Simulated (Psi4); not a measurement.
# B2H4F− (SMILES B[BH2-]F) at mPW1K/def2-SVPD

Aim: the electrostatic solvation energy at fixed shape (ddPCM, acetonitrile) of B2H4F− at mPW1K/def2-SVPD, from 2 runs. 

The calculation is run with Psi4 1.11.

1 further run of the same task is left out (set aside as unsound or not needed).

### 1 Starting point

B2H4F− has 7 atoms, charge -1, and is taken as a singlet. SMILES: `B[BH2-]F`. The shape is that of a GFN2-xTB (4 decimals) optimisation.

Bond lengths: B1–B2 1.681 Å, B2–F3 1.481 Å, B1–H4 1.197 Å, B1–H5 1.194 Å, B2–H6 1.236 Å, B2–H7 1.237 Å. Angles: B1–B2–F3 115.0°, B1–B2–H6 111.7°, B1–B2–H7 111.6°, F3–B2–H6 105.7°, F3–B2–H7 105.6°, B2–B1–H4 120.9°, B2–B1–H5 127.4°, H6–B2–H7 106.6°, H4–B1–H5 111.7°.

### 2 A single-point energy at mPW1K/def2-SVPD

File b2fh4.sdf:

```

     RDKit          3D

  7  6  0  0  0  0  0  0  0  0999 V2000
   -0.5575   -0.5471   -0.6066 B   0  0  0  0  0  0  0  0  0  0  0  0
    0.3689    0.3922    0.4348 B   0  0  0  0  0  0  0  0  0  0  0  0
    1.8337    0.2171    0.2990 F   0  0  0  0  0  0  0  0  0  0  0  0
   -1.7529   -0.4882   -0.5889 H   0  0  0  0  0  0  0  0  0  0  0  0
   -0.1655   -1.3241   -1.4243 H   0  0  0  0  0  0  0  0  0  0  0  0
    0.1120    0.1504    1.6194 H   0  0  0  0  0  0  0  0  0  0  0  0
    0.1613    1.5997    0.2667 H   0  0  0  0  0  0  0  0  0  0  0  0
  2  1  1  0
  3  2  1  0
  4  1  1  0
  5  1  1  0
  6  2  1  0
  7  2  1  0
M  CHG  1   2  -1
M  END
$$$$
```

File run.py:

```python
import psi4
from rdkit import Chem

psi4.set_memory('1600 MB')
psi4.set_num_threads(1)
psi4.core.set_output_file('output.dat', False)

rd = Chem.SDMolSupplier('b2fh4.sdf', removeHs=False, sanitize=False)[0]
xyz = rd.GetConformer().GetPositions()
atoms = '\n'.join(f'{a.GetSymbol()} {x:.4f} {y:.4f} {z:.4f}' for a, (x, y, z) in zip(rd.GetAtoms(), xyz))
mol = psi4.geometry('-1 1\n' + atoms + '\nsymmetry c1')

psi4.set_options({
    'basis': 'def2-SVPD',
    'reference': 'rks',
    'scf_type': 'direct',
})

energy_value = psi4.energy('mpw1k')
print(f'total energy {energy_value:.8f} hartree = {energy_value * 27.211386:.5f} eV')
```

Run with:

```console
$ python run.py
```

output.dat:

```text
[...]
  Running in c1 symmetry.
[...]
  Nuclear repulsion =   54.246767307541070
[...]
  Multiplicity = 1
[...]
  Nalpha       = 12
  Nbeta        = 12
[...]
    Number of basis functions: 95
[...]
   @DF-RKS iter   1:  -151.66322631062320   -7.70029e-01   5.39060e-03 DIIS/ADIIS
[...]
   @RKS iter  10:  -151.82827775971094   -2.11135e-08   2.06976e-07 DIIS
[...]
    Orbital Energies [Eh]
    ---------------------
    Doubly Occupied:
       1A    -24.866528     2A     -6.783504     3A     -6.744819
       4A     -1.000732     5A     -0.391474     6A     -0.328872
       7A     -0.252737     8A     -0.248755     9A     -0.226195
      10A     -0.185054    11A     -0.114279    12A     -0.087127
[...]
  @RKS Final Energy:  -151.82827775971094
   => Energetics <=
    Nuclear Repulsion Energy =             54.2467673075410701
    One-Electron Energy =                -321.1752370838204911
    Two-Electron Energy =                 127.0192613864514897
    DFT Exchange-Correlation Energy =     -11.9190693698829939
    Empirical Dispersion Energy =           0.0000000000000000
    VV10 Nonlocal Energy =                  0.0000000000000000
    Total Energy =                       -151.8282777597109430
[...]
 Multipole Moments:
 ------------------------------------------------------------------------------------
     Multipole            Electronic (a.u.)      Nuclear  (a.u.)        Total (a.u.)
 ------------------------------------------------------------------------------------
 L = 1.  Multiply by 2.5417464519 to convert [e a0] to [Debye]
 Dipole X            :          3.9590162           -3.7130507            0.2459656
 Dipole Y            :         -0.1328263           -0.1624304           -0.2952567
 Dipole Z            :          0.0039099           -0.3104554           -0.3065455
 Magnitude           :                                                    0.4915747
[...]
```

On the terminal:

```text
total energy -151.82827776 hartree = -4131.45787 eV
```

Wall time 8.7 s (1 thread of Intel Xeon 6975P-C (Granite Rapids), shared host); peak memory 0.65 GiB.

### 3 The energy at mPW1K/def2-SVPD (ddPCM acetonitrile)

File input.json:

```json
{
  "schema_name": "qcschema_input",
  "schema_version": 1,
  "molecule": {
    "schema_name": "qcschema_molecule",
    "schema_version": 2,
    "symbols": ["B", "B", "F", "H", "H", "H", "H"],
    "geometry": [-1.05350342, -1.03383137, -1.14630787, 0.69704438, 0.74120728, 0.82157733, 3.46520969, 0.41022175, 0.56502811, -3.31250092, -0.92262099, -1.11289751, -0.31273078, -2.50222416, -2.69159361, 0.21163043, 0.28419591, 3.0601469, 0.30483172, 3.02307047, 0.50406555],
    "molecular_charge": -1,
    "molecular_multiplicity": 1,
    "fix_symmetry": "c1"
  },
  "driver": "energy",
  "model": {
    "method": "mpw1k",
    "basis": "def2-SVPD"
  },
  "keywords": {
    "reference": "rks",
    "scf_type": "direct",
    "ddx": true,
    "ddx_model": "pcm",
    "ddx_solvent": "acetonitrile",
    "ddx_radii_set": "uff"
  }
}
```

Run with:

```console
$ psi4 --qcschema input.json -n 1 --memory 1600MB
```

stdout:

```text
[...]
  Running in c1 symmetry.
[...]
  Nuclear repulsion =   54.246339671864021
[...]
  Multiplicity = 1
[...]
  Nalpha       = 12
  Nbeta        = 12
[...]
    Number of basis functions: 95
[...]
   @DF-RKS iter   1:  -151.76410819634827   -8.70744e-01   5.30180e-03 DIIS/ADIIS
[...]
   @RKS iter  10:  -151.92018325824327   -2.21949e-08   2.06382e-07 DIIS
[...]
    Orbital Energies [Eh]
    ---------------------
    Doubly Occupied:
       1A    -25.056257     2A     -6.949559     3A     -6.923816
       4A     -1.190504     5A     -0.566456     6A     -0.504389
       7A     -0.439381     8A     -0.437830     9A     -0.407433
      10A     -0.350452    11A     -0.296470    12A     -0.263411
[...]
  @RKS Final Energy:  -151.92018325824327
   => Energetics <=
    Nuclear Repulsion Energy =             54.2463396718640212
    One-Electron Energy =                -321.2995359598712639
    Two-Electron Energy =                 127.1508931780226277
    DFT Exchange-Correlation Energy =     -11.9248589405286864
    Empirical Dispersion Energy =           0.0000000000000000
    VV10 Nonlocal Energy =                  0.0000000000000000
    DD Solvation Energy =                 -0.0930212077299853
    Total Energy =                       -151.9201832582432985
[...]
 Multipole Moments:
 ------------------------------------------------------------------------------------
     Multipole            Electronic (a.u.)      Nuclear  (a.u.)        Total (a.u.)
 ------------------------------------------------------------------------------------
 L = 1.  Multiply by 2.5417464519 to convert [e a0] to [Debye]
 Dipole X            :          3.7637673           -3.7130195            0.0507478
 Dipole Y            :         -0.2715346           -0.1624810           -0.4340155
 Dipole Z            :         -0.1523148           -0.3104543           -0.4627691
 Magnitude           :                                                    0.6364747
[...]
```

The result, in JSON:

```text
{
 "driver": "energy",
 "model": {
  "method": "mpw1k",
  "basis": "def2-SVPD"
 },
 "success": true,
 "return_result": -151.92018325824327,
 "properties": {
  "calcinfo_nbasis": 95,
  "calcinfo_nmo": 95,
  "calcinfo_nalpha": 12,
  "calcinfo_nbeta": 12,
  "calcinfo_natom": 7,
  "nuclear_repulsion_energy": 54.24633967186402,
  "return_energy": -151.92018325824327,
  "scf_one_electron_energy": -321.29953595987126,
  "scf_two_electron_energy": 127.15089317802263,
  "scf_xc_energy": -11.924858940528686,
  "scf_dipole_moment": [0.050747811604259674, -0.4340155266523672, -0.4627690833538737],
  "scf_total_energy": -151.92018325824327,
  "scf_iterations": 10
 }
}
```

Run time: 16 s. Hardware: 1 thread of Intel Xeon 6975P-C (Granite Rapids), shared host; peak memory 0.64 GiB.

### 4 What came out

At mPW1K/def2-SVPD:

```
                                                                  quantity          value
                                                   gas phase: total energy  -151.82828 Eh
                                                    gas phase: HOMO energy       -2.37 eV
                                                    gas phase: LUMO energy        4.42 eV
          gas phase: HOMO–LUMO gap (to an unbound level, set by the basis)        6.79 eV
                                         ddPCM, acetonitrile: total energy  -151.92018 Eh
                                          ddPCM, acetonitrile: HOMO energy       -7.17 eV
                                          ddPCM, acetonitrile: LUMO energy        0.05 eV
ddPCM, acetonitrile: HOMO–LUMO gap (to an unbound level, set by the basis)        7.21 eV
                           ddPCM, acetonitrile: solvent term in the energy  -244.2 kJ/mol
                          energy change from gas to solvent at fixed shape      -2.501 eV
```

**Reading.** The solvent model (ddPCM, acetonitrile) lowers the energy by 2.50 eV (−241 kJ/mol) at the same shape. It holds the electrostatic part alone, without cavity or dispersion terms.
